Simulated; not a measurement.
Results of PBEsol (PAW) for Sb2O3 (Pccn, No. 56).

Settings: plane-wave cutoff 520 eV, 8×6×4 k mesh (along the axes of the cell as run), Fermi–Dirac smearing 0.01 eV, scalar-relativistic PAW data made under PBE.

Properties against volume:

Shape and atoms are relaxed at each volume.

```json
[
 {"V (Å³/atom)": "15.768", "P (GPa)": "1.26", "direct gap at Γ (eV)": "1.705"},
 {"V (Å³/atom)": "16.097", "P (GPa)": "0.57", "direct gap at Γ (eV)": "1.845"},
 {"V (Å³/atom)": "16.425", "P (GPa)": "0.00", "direct gap at Γ (eV)": "1.978"},
 {"V (Å³/atom)": "16.754", "P (GPa)": "-0.46", "direct gap at Γ (eV)": "2.102"},
 {"V (Å³/atom)": "17.082", "P (GPa)": "-0.83", "direct gap at Γ (eV)": "2.174"}
]
```

A straight line through the gaps at Γ against ln V gives a volume deformation potential dE_g(Γ)/d ln V of 6.0 eV: the gap at Γ narrows under compression.

Note: the relaxation could not lower the start's symmetry, so the cell can be a saddle point above a distorted one.

Spin–orbit coupling is not included.

The program is a code for electronic structure.
